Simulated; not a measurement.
Two isomers of C5H8O: A = `C=C=C(C)OC`, B = `CC1C=COC1`.

Program: an electronic-structure code. Geometries: PBE0-D4/def2-TZVP. ΔE: electronic, gas phase. CBS: MP2 limit from def2 TZ/QZ plus the TZ coupled-cluster correction, frozen cores. DFT in def2-TZVPP. B3LYP here is the variant with VWN-RPA as its local correlation; programs differ in this. One conformer a species, not always the lowest.

A:

```xyz
14

C    -1.001    2.573   -0.174
C    -0.589    1.341   -0.168
C    -0.231    0.083   -0.192
C    -1.011   -0.997    0.487
O     0.865   -0.284   -0.934
C     1.796   -1.116   -0.277
H    -1.649    2.952   -0.960
H    -0.707    3.276    0.601
H    -0.446   -1.457    1.303
H    -1.929   -0.587    0.903
H    -1.267   -1.785   -0.228
H     2.631   -1.244   -0.965
H     2.161   -0.653    0.647
H     1.378   -2.101   -0.044
```

B:

```xyz
14

C    -0.0796    1.6425    0.0000
C    -0.4539    0.2173    0.3924
C     0.7154   -0.5509    0.9524
C     1.0916   -1.4564    0.0584
O     0.3212   -1.5237   -1.0555
C    -0.8142   -0.6778   -0.8047
H     0.7311    1.6365   -0.7329
H    -0.9336    2.1696   -0.4348
H     0.2594    2.2116    0.8690
H    -1.2929    0.2514    1.0946
H     1.2174   -0.3341    1.8830
H     1.9286   -2.1412    0.0734
H    -1.0251   -0.1178   -1.7175
H    -1.6655   -1.3271   -0.5779
```

**Question.** Which is lower in electronic energy at CCSD(T)/CBS, and by how much? (An estimate is asked.)

**Answer.** Computed: B, by 34.8 kcal/mol.

**Question.** Give E(B) − E(A) in kcal/mol with B3LYP-D4, B3LYP, B2PLYP, HF/def2-TZVPP, MP2/def2-TZVPP, CCSD/def2-TZVPP, ωB97M-V. (Estimate.)

**Answer.** Computed: B3LYP-D4 -29.6, B3LYP -28.2, B2PLYP -31.6, HF/def2-TZVPP -31.7, MP2/def2-TZVPP -37.2, CCSD/def2-TZVPP -34.7, ωB97M-V -34.2. None reverses the order clearly.

Largest T1 diagnostic: 0.012.

From PBE to PBE0 (25 % exact exchange), in def2-TZVPP and without D4, E(B) − E(A) moves by −3.7 kcal/mol. In def2-TZVPP, CCSD(T) changes the Hartree–Fock value by −2.9 kcal/mol (the triples alone add +0.1 kcal/mol) and MP2 changes it by −5.5 kcal/mol.

Wall times of runs on species here (14 atoms): PBE0-D4/def2-TZVPP single point (2 runs), 3.8 to 3.9 s each; B3LYP-D4/def2-TZVPP single point (2 runs), 6.5 to 7 s each; wB97M-V/def2-TZVPP single point (2 runs), 10 to 16 s each; PBE0-D4/def2-TZVP relaxation (2 runs), 31 to 54 s each; CCSD(T)/def2-TZVPP single point (2 runs), 9.2 to 19 min each. They ran on 4 threads of Arm Neoverse V1 or Intel Xeon Platinum 8488C. The hosts were shared, so the times are rough. The program was a development build.
